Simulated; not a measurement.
The input, for the program:

```yaml
crystal:
  periodic: [false, false, false]
  atoms:
    - {symbol: O, position_ang: [-1.212117, -0.029147, 0.000000]}
    - {symbol: H, position_ang: [-1.461426, 0.897428, 0.000000]}
    - {symbol: H, position_ang: [0.238883, -0.029147, 0.000000]}
    - {symbol: C, position_ang: [1.410883, -0.029147, 0.000000]}
    - {symbol: H, position_ang: [1.825352, -0.029147, 0.996161]}
    - {symbol: H, position_ang: [1.825351, -0.029147, -0.996161]}
basis:
  gaussian: {orbitals: 6-31G}
magnetization: {spin_polarized: false, initial_magnetization: 2}
correlation: {method: bccd_t, electrons: outside_noble_gas}
```

```sh
$ dft run in.yaml --threads 1 --pin off --events-out ev --progress --plain --max-ram 2393MiB
```

The program prints:

```
330 factors; integrals over basis functions are off by at most 3.3e-4 eV
mean field evaluation 1: about -3122.3181 eV, gradient 2.8e1 eV
mean field evaluation 2: about -3122.3171 eV, gradient 2.8e1 eV
mean field evaluation 4: about -3125.3473 eV, gradient 4.5e0 eV
mean field evaluation 8: about -3125.7720 eV, gradient 2.7e-1 eV
mean field evaluation 16: about -3123.7734 eV, gradient 2.7e1 eV
mean field evaluation 32: about -3125.3882 eV, gradient 4.0e-1 eV
mean field evaluation 64: about -3125.3543 eV, gradient 3.8e-3 eV
mean field evaluation 96: about -3125.7728 eV, gradient 1.7e-1 eV
mean field evaluation 128: about -3125.3560 eV, gradient 5.4e-2 eV
mean field -3125.77333711 eV, -114.8700514136 hartree, gradient 1.4e-6 eV, S^2 2.000000; 6 other end points of the search recorded, 0 dependent functions left out
mean field evaluation 160: about -3126.0243 eV, gradient 5.5e-2 eV
determinant -3125.77333711 eV, -114.8700514136 hartree, with singles and doubles -3131.50001732 eV, -115.0805030297 hartree
determinant -3125.35426501 eV, -114.8546507980 hartree, with singles and doubles -3130.74641241 eV, -115.0528085600 hartree
2 core orbitals not correlated: weight in the atoms' cores, before any rotation towards them, 1.000 or more for the frozen orbitals, at most 0.000 for the correlated occupied ones
reference -3125.77333711 eV, -114.8700514136 hartree; 8, 6 occupied and 16, 18 virtual orbitals, 330 factors
second order -4.76501693 eV of doubles, -0.11009159 eV of singles
cycle   1  -5.72099332 eV  change    5.7e-3 eV  update   9.8e-3
cycle   2  -5.72146656 eV  change   -4.7e-4 eV  update   4.1e-3
cycle   3  -5.71726186 eV  change    4.2e-3 eV  update   2.5e-3
cycle   4  -5.71650163 eV  change    7.6e-4 eV  update   1.1e-3
cycle   5  -5.71671468 eV  change   -2.1e-4 eV  update   5.8e-4
cycle   6  -5.71670549 eV  change    9.2e-6 eV  update   2.8e-4
cycle   7  -5.71679111 eV  change   -8.6e-5 eV  update   8.7e-5
cycle   8  -5.71684023 eV  change   -4.9e-5 eV  update   3.8e-5
cycle   9  -5.71684981 eV  change   -9.6e-6 eV  update   1.7e-5
perturbative correction -0.07749829 eV, -0.0028480096 hartree
Total energy: -3131.56768521 eV, -115.0829897785 hartree
```

Ran on 1 thread of Intel Xeon Platinum 8175M, shared host: 1.4 s wall, 0.17 GiB peak host memory.
